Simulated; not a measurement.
`CC(F)S` + `C#CO` → `C#COC(C)F` + H₂S  (substitution at a C–S bond)

Program: an electronic-structure code. Geometries: PBE0-D4/def2-TZVP. ΔE: electronic, gas phase. CBS: MP2 limit from def2 TZ/QZ plus the TZ coupled-cluster correction, frozen cores. This one scheme is used for every species. DFT in def2-TZVPP. B3LYP here is the variant with VWN-RPA as its local correlation; programs differ in this. One conformer a species, not always the lowest.

```tsv
level	ΔE (kJ/mol)	difference from CCSD(T)/CBS
PBE0-D4	2.9	1.2
B3LYP-D4	-0.7	-2.4
B2PLYP	-1.0	-2.7
PBE	6.1	4.4
MP2/def2-TZVPP	0.4	-1.3
CCSD/def2-TZVPP	-4.8	-6.5
CCSD(T)/def2-TZVPP	-3.7	-5.4
HF/def2-QZVPP	-12.9	-14.6
HF/CBS(def2)	-12.9	-14.6
MP2/CBS(def2)	5.9	4.2
CCSD(T)/CBS	1.7	0
```

Largest T1 diagnostic among the species: 0.013.

In def2-TZVPP, CCSD(T) changes the Hartree–Fock value by +9.1 kJ/mol (the triples alone add +1.0 kJ/mol) and MP2 changes it by +13.3 kJ/mol.

CCSD(T)/CBS has its own doubt, a few kJ/mol and more with outer-core shells, so smaller differences from it don't rank the levels.

Wall times of runs on species here (3 to 11 atoms): PBE0-D4/def2-TZVPP single point (4 runs), 0.25 to 7 s each; CCSD(T)/def2-TZVPP single point (4 runs), 0.3 s to 2.8 min each. They ran on 2 to 4 threads of Arm Neoverse V2 or Intel Xeon at 2.5 GHz (where recorded). Some hosts were shared with other jobs. The program was a development build.
